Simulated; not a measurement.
Program: an electronic-structure code.

Input file:

```yaml
crystal:
  periodic: [false, false, false]
  atoms:
    - { symbol: O, position_ang: [0.559402, -1.75249, 1.778748] }
    - { symbol: C, position_ang: [0.215499, -0.864385, 1.146268] }
    - { symbol: C, position_ang: [-0.214573, 0.22327, 0.41086] }
    - { symbol: C, position_ang: [0.048522, 0.300264, -0.94675] }
    - { symbol: Cl, position_ang: [-0.445113, 1.585604, -1.881358] }
    - { symbol: H, position_ang: [-0.767, 1.001638, 0.972398] }
    - { symbol: H, position_ang: [0.603263, -0.4939, -1.480165] }
total_charge: 1
basis:
  gaussian: { orbitals: def2-SVP }
hamiltonian:
  xc: pbe
neb:
  order_check: false
  images: 5
  f_tol: 0.03
  max_iterations: 8
  optimiser: lbfgs
  climbing: immediate
  final_atoms:
    - { symbol: O, position_ang: [0.66209456, -1.84831639, 1.55371461] }
    - { symbol: C, position_ang: [0.26471909, -0.91018001, 1.03719622] }
    - { symbol: C, position_ang: [-0.23444201, 0.24134493, 0.45490762] }
    - { symbol: C, position_ang: [-0.0920471, 0.53371809, -0.89001412] }
    - { symbol: Cl, position_ang: [0.68605642, -0.42703187, -2.01505095] }
    - { symbol: H, position_ang: [-0.76566336, 0.93359861, 1.13585674] }
  initial_path: idpp
```

Command:

```bash
$ dft run input.yaml --threads 2 --pin off --max-ram 3072MiB --backend cpu --events-out ev --progress --plain --runs-dir out
```

Does this input run?

The input was rejected before any iteration.

```
Error: invalid value for `neb.final_atoms`: lists 6 atoms but crystal.atoms has 7 — the final endpoint must contain the same atoms in the same order
```

Timing: the PBE/def2-SVP path search behind this (7 atoms in its input) lasted 0.02 s of wall time on 2 threads of Arm Neoverse V2. The host was shared, so the time is rough. The program was a development build.
